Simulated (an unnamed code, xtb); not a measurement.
Relative energy of two isomers of C3H8S

Structure X is `CCCS`, a singlet and structure Y is `CC(C)S`, a singlet. Both are isolated molecules in the gas phase, relaxed with PBE0-D3(BJ)/def2-SVP; the shapes shown needn't be the lowest conformers.

X (Å):

```yaml
atoms:
  - { symbol: C, position_ang: [-0.2472, 1.0199, 0.3384] }
  - { symbol: C, position_ang: [1.1377, 0.4102, 0.4724] }
  - { symbol: C, position_ang: [1.2420, -1.0234, -0.0283] }
  - { symbol: S, position_ang: [0.2590, -2.2462, 0.9000] }
  - { symbol: H, position_ang: [-0.5953, 1.0035, -0.7076] }
  - { symbol: H, position_ang: [-0.9809, 0.4702, 0.9483] }
  - { symbol: H, position_ang: [-0.2570, 2.0669, 0.6760] }
  - { symbol: H, position_ang: [1.8667, 1.0162, -0.0946] }
  - { symbol: H, position_ang: [1.4593, 0.4420, 1.5268] }
  - { symbol: H, position_ang: [0.9810, -1.0936, -1.0965] }
  - { symbol: H, position_ang: [2.2766, -1.3871, 0.0669] }
  - { symbol: H, position_ang: [-0.9519, -1.8942, 0.4189] }
```

Y (Å):

```xyz
12

C    -1.8963    0.2834   -2.2553
C    -1.3717   -0.7280   -1.2489
C    -1.6377   -2.1655   -1.6655
S     0.3965   -0.4473   -0.8589
H    -2.9810    0.1552   -2.4057
H    -1.7092    1.3134   -1.9209
H    -1.4059    0.1504   -3.2335
H    -1.8530   -0.5437   -0.2730
H    -2.7179   -2.3359   -1.8060
H    -1.2671   -2.8747   -0.9122
H    -1.1371   -2.3936   -2.6208
H     0.8592   -0.6983   -2.1044
```

Energies in hartree; the thermal terms are from PBE0-D3(BJ)/def2-SVP harmonic frequencies (ideal gas, rigid rotor, one conformer each, 298.15 K, 1 atm) and include the zero-point energy:

```
                              X           Y
E, CCSD(T)/def2-SVP  −516.231376  −516.234772
    E, MP2/def2-SVP  −516.153442  −516.157265
  E, MP2/def2-TZVPP  −516.562061  −516.565382
  zero-point energy     0.103842     0.103222
       H(298 K) − E     0.110542     0.109989
       G(298 K) − E     0.075069     0.074707
```

Question: Correct the CCSD(T) difference for the basis set by the MP2 change, then work out ΔE, ΔE₀, ΔH and ΔG for X → Y in kcal/mol (1 Eh = 627.51 kcal/mol) and the equilibrium ratio [Y]/[X].

Answer: 1. Differences Y − X: CCSD(T) −0.003396, MP2 in the small set −0.003823, MP2 in the large set −0.003321 Eh.
2. ΔE = −0.003396 + (−0.003321 − (−0.003823)) = −0.002894 Eh = −1.82 kcal/mol.
3. ΔE₀ = ΔE + ΔZPE = −0.002894 + (−0.000620) Eh = −2.21 kcal/mol.
4. ΔH = ΔE + (−0.000553) Eh = −2.16 kcal/mol.
5. ΔG = ΔE + (−0.000362) Eh = −2.04 kcal/mol, so ΔS = (ΔH − ΔG)/T = −1.7 J/(mol K).
6. kT = 0.9442 mEh, so K = [Y]/[X] = exp(−ΔG/kT) = exp(+3.45) ≈ 31.

Structure Y is favoured at this temperature. An error of 1 kcal/mol in ΔG would change K by a factor of 5.4. Mirror images and further conformers aren't counted.

As drawn, both hold the same kinds of bond in the same numbers. Structure X has 1 methyl group, Y 2.

Other levels gave ΔE = −2.5 (GFN2-xTB); −0.7 (HF/STO-3G, GFN2-xTB geometries); −1.8 (r2SCAN-D4/def2-SVP, GFN2-xTB geometries); −1.4 (PBE0-D3(BJ)/def2-SVP); −1.2 (HF/def2-SVP); −2.4 (MP2/def2-SVP); −2.1 (CCSD(T)/def2-SVP) kcal/mol. The correlated steps freeze 8 core orbitals. Programs: unnamed code, xtb 6.7.1.

Wall time of the runs with 12 atoms in the input: unnamed code (12 runs), 0.1 to 96 s each. They ran on 2 threads of Arm Neoverse V2. Each time covers all that its run computed. The hosts were shared with other jobs. The unnamed code was a development build.
